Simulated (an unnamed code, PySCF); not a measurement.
System: C$_{7}$H$_{13}$, charge 0, multiplicity 2. It need not be the lowest isomer of its formula. SMILES: [CH2]CCCCC=C
Coordinates optimised at B3LYP-D3(BJ)/def2-TZVP (unnamed code):
```xyz
20

C      3.7164    -0.1808     0.2294
C      2.3537    -0.7673     0.1924
C      1.2473     0.2537    -0.0810
C     -0.1495    -0.3590    -0.0820
C     -1.2548     0.6687    -0.3504
C     -2.6193     0.0552    -0.3951
C     -3.6199     0.3504     0.4246
H      3.8641     0.8559     0.5023
H      4.5942    -0.8000     0.1062
H      2.3113    -1.5675    -0.5562
H      2.1345    -1.2692     1.1502
H      1.4359     0.7381    -1.0443
H      1.2974     1.0451     0.6746
H     -0.3405    -0.8445     0.8801
H     -0.2002    -1.1496    -0.8385
H     -1.2268     1.4488     0.4158
H     -1.0475     1.1608    -1.3082
H     -2.7722    -0.7025    -1.1607
H     -3.5109     1.0970     1.2037
H     -4.5830    -0.1377     0.3472
```
Charge 0, spin multiplicity 2.


Quantity: enthalpy of formation at 298 K (from the atomisation energy, B3LYP-D3(BJ)/def2-TZVP harmonic zero-point and thermal terms from PySCF, and the atoms' enthalpies of formation in the G2/97 table; no spin-orbit terms, and no core term in the frozen-core levels), in eV. Cores are frozen in the correlated levels unless marked. UHF or UKS for open shells. Spin-orbit coupling is left out. No relativistic terms. The coupled-cluster limit lacks core correlation, which all-electron functionals hold. CBS(X,Y): correlation extrapolated as X^-3; Hartree-Fock from the larger set. The bracket is a focal-point correction in the basis named.

```csv
level,program,enthalpy of formation at 298 K (eV)
HF/6-31G*,unnamed code,21.67
SVWN5/def2-TZVPD,unnamed code,-9.64
PBE/def2-TZVPD,unnamed code,0.22
PBE-D3(BJ)/def2-TZVPD,unnamed code + dftd3,-0.21
revPBE/def2-TZVPD,unnamed code,2.93
B97M-V/def2-TZVPD,unnamed code,1.53
PBE0-D3(BJ)/def2-TZVP,unnamed code + dftd3,0.76
```

Q: What does RI-MP2/CBS(cc-pVTZ,cc-pVQZ)+[CCSD(T)-MP2]/cc-pVTZ (unnamed code) give?

A: 1.61 eV
